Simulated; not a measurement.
hcp Co: surface energy of the (11-20) face by level of theory

No measured value is used here.

```tsv
level (code)	value (J/m²)
LDA	___
PBE	2.49
r²SCAN	2.47
```

Task: Some entries are withheld; supply them.

Result: 
- LDA, value (J/m²): 3.26

Computed faces are unreconstructed. Each level is taken at its own relaxed cell. The program's density-functional and Hartree–Fock values are scalar-relativistic unless marked +SOC, with PAW data made under PBE.
